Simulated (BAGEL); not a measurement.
# BNH2Cl (SMILES N[B]Cl): UHF/def2-TZVP (density fitting with qzvpp-jkfit)

What is the energy change on altering one bond length of BNH2Cl at UHF/def2-TZVP (density fitting with qzvpp-jkfit)? 

The calculation is run with BAGEL 1.2.2.

2 further runs of the same task are left out: 1 that didn't finish, 1 set aside as unsound or not needed. Runs told in other sessions of the task aren't counted.

**1. Starting point**

BNH2Cl: 5 atoms, total charge 0, spin state doublet. SMILES: `N[B]Cl`. The shape is that of a PBE0-D4/def2-TZVP optimisation. This is one conformer, not always the lowest.

Bond lengths: N1–B2 1.376 Å, B2–Cl3 1.746 Å, N1–H4 1.005 Å, N1–H5 1.010 Å. Angles: N1–B2–Cl3 124.3°, B2–N1–H4 122.3°, B2–N1–H5 123.4°, H4–N1–H5 114.3°.

**2. The energy at UHF/def2-TZVP (density fitting with qzvpp-jkfit)**

calc.json reads:

```json
{ "bagel": [

{
  "title": "molecule",
  "basis": "def2-tzvp.json",
  "df_basis": "qzvpp-jkfit",
  "angstrom": true,
  "geometry": [
    { "atom": "N", "xyz": [      -0.334000,       0.412100,      -0.256700 ] },
    { "atom": "B", "xyz": [      -0.098400,      -0.544600,       0.704400 ] },
    { "atom": "Cl", "xyz": [       1.343200,      -1.526200,       0.784600 ] },
    { "atom": "H", "xyz": [      -1.176700,       0.959900,      -0.273100 ] },
    { "atom": "H", "xyz": [       0.315800,       0.625100,      -1.000600 ] }
  ]
},

{
  "title": "uhf",
  "charge": 0,
  "nopen": 1
},

{
  "title": "print",
  "file": "orbitals.molden",
  "orbitals": true
}

]}
```

The basis set def2-TZVP is read from a file made from the Basis Set Exchange's data (not shown).

Run with:

```sh
$ BAGEL_NUM_THREADS=1 BAGEL calc.json > calc.out
```

Standard output:

```text
* using 1 threads per process

  ===============================================================
  ===============================================================

  *** Geometry ***

  { "atom" : "N", "xyz" : [     -0.631169,      0.778756,     -0.485093 ] },
  { "atom" : "B", "xyz" : [     -0.185949,     -1.029145,      1.331123 ] },
  { "atom" : "Cl", "xyz" : [      2.538280,     -2.884100,      1.482679 ] },
  { "atom" : "H", "xyz" : [     -2.223641,      1.813948,     -0.516084 ] },
  { "atom" : "H", "xyz" : [      0.596776,      1.181268,     -1.890860 ] },

  Number of auxiliary basis functions:      316

  Since a DF basis is specified, we compute 2- and 3-index integrals:
    o Being stored without compression. Storage requirement is 0.031 GB

  Number of basis functions:      111
  Number of electrons      :       31

    * METHOD: MOLECULE                             0.14

  *** Open-shell HF ***

  === Nuclear Repulsion ===
    77.6180760985

      * DIIS with orbital gradients will be used.

  === UHF iteration (def2-tzvp.json) ===
      0       -539.69625311          0.03789883           0.08
      1       -539.82164910          0.02323311           0.08
      2       -539.85623212          0.01341388           0.08
      3       -539.87165980          0.00137626           0.08
      4       -539.87275732          0.00046017           0.08
      5       -539.87289613          0.00015049           0.08
      6       -539.87294666          0.00004810           0.09
      7       -539.87295933          0.00001777           0.09
      8       -539.87296264          0.00000924           0.09
      9       -539.87296456          0.00000491           0.09
     10       -539.87296520          0.00000234           0.08
     11       -539.87296535          0.00000129           0.08
     12       -539.87296538          0.00000061           0.08
     13       -539.87296539          0.00000029           0.08
     14       -539.87296539          0.00000012           0.08
     15       -539.87296539          0.00000005           0.08
     16       -539.87296539          0.00000002           0.08
     17       -539.87296539          0.00000001           0.08
     18       -539.87296539          0.00000001           0.08
    * SCF iteration converged.

    * S^2 (UHF) is 0.7566

    * Permanent dipole moment:
           (    0.375303,    -0.757873,     0.618973) a.u.

    * METHOD: UHF                                  1.70

    * METHOD: PRINT                                0.03

  ===============================================================
```

It took 2 s on 1 thread of Arm Neoverse V1, shared host; peak memory 0.1 GiB.

**3. The distorted shape, same level**

hf.json reads:

```json
{ "bagel": [

{
  "title": "molecule",
  "basis": "def2-tzvp.json",
  "df_basis": "qzvpp-jkfit",
  "angstrom": "true",
  "geometry": [
    { "atom": "N", "xyz": [   -0.404675,    0.699090,   -0.545010 ] },
    { "atom": "B", "xyz": [   -0.098400,   -0.544600,    0.704400 ] },
    { "atom": "Cl", "xyz": [    1.343200,   -1.526200,    0.784600 ] },
    { "atom": "H", "xyz": [   -1.247375,    1.246890,   -0.561410 ] },
    { "atom": "H", "xyz": [    0.245125,    0.912090,   -1.288910 ] }
  ]
},
{
  "title": "uhf",
  "nopen": 1
},
{
  "title": "print",
  "file": "orbitals.molden",
  "orbitals": "true"
}

]}
```

The basis set def2-TZVP is read from a file made from the Basis Set Exchange's data (not shown).

Run with:

```sh
$ BAGEL_NUM_THREADS=1 BAGEL hf.json > hf.out
```

Standard output:

```text
* using 1 threads per process

  ===============================================================
  ===============================================================

  *** Geometry ***

  { "atom" : "N", "xyz" : [     -0.764725,      1.321089,     -1.029920 ] },
  { "atom" : "B", "xyz" : [     -0.185949,     -1.029145,      1.331123 ] },
  { "atom" : "Cl", "xyz" : [      2.538280,     -2.884100,      1.482679 ] },
  { "atom" : "H", "xyz" : [     -2.357197,      2.356281,     -1.060911 ] },
  { "atom" : "H", "xyz" : [      0.463219,      1.723600,     -2.435687 ] },

  Number of auxiliary basis functions:      316

  Since a DF basis is specified, we compute 2- and 3-index integrals:
    o Being stored without compression. Storage requirement is 0.031 GB

  Number of basis functions:      111
  Number of electrons      :       31

    * METHOD: MOLECULE                             0.13

  *** Open-shell HF ***

  === Nuclear Repulsion ===
    70.9418547075

      * DIIS with orbital gradients will be used.

  === UHF iteration (def2-tzvp.json) ===
      0       -539.54855743          0.04246216           0.08
      1       -539.67388741          0.03458022           0.08
      2       -539.73727218          0.02469674           0.08
      3       -539.79546750          0.00180047           0.08
      4       -539.79776269          0.00083599           0.08
      5       -539.79833002          0.00033652           0.08
      6       -539.79848878          0.00011162           0.08
      7       -539.79852633          0.00003264           0.08
      8       -539.79853528          0.00001622           0.08
      9       -539.79853866          0.00001115           0.08
     10       -539.79854078          0.00000810           0.08
     11       -539.79854150          0.00000518           0.08
     12       -539.79854181          0.00000278           0.08
     13       -539.79854189          0.00000088           0.08
     14       -539.79854190          0.00000039           0.08
     15       -539.79854190          0.00000022           0.08
     16       -539.79854190          0.00000013           0.08
     17       -539.79854190          0.00000010           0.08
     18       -539.79854190          0.00000006           0.08
     19       -539.79854190          0.00000005           0.08
     20       -539.79854190          0.00000002           0.08
     21       -539.79854190          0.00000001           0.08
    * SCF iteration converged.

    * S^2 (UHF) is 0.7557

    * Permanent dipole moment:
           (    0.075295,    -0.173980,     0.150370) a.u.

    * METHOD: UHF                                  1.91

    * METHOD: PRINT                                0.03

  ===============================================================
```

Wall time 2.2 s (1 thread of Arm Neoverse V1, shared host); peak memory 0.1 GiB.

**4. Summary of results**

At UHF/def2-TZVP (density fitting with qzvpp-jkfit):

| quantity | value |
| --- | --- |
| first shape: total energy | -539.87297 Eh |
| first shape: dipole moment | 2.66 D |
| first shape: ⟨S²⟩ | 0.757 |
| distorted shape: total energy | -539.79854 Eh |
| distorted shape: dipole moment | 0.62 D |
| distorted shape: ⟨S²⟩ | 0.756 |
| energy change with the N1–B2 bond stretched from 1.376 to 1.789 Å | 2.025 eV |

What this shows: With the N1–B2 bond stretched from 1.376 to 1.789 Å the energy rises by 2.03 eV (195 kJ/mol). The first shape isn't relaxed at this level, so the change isn't measured from a minimum.
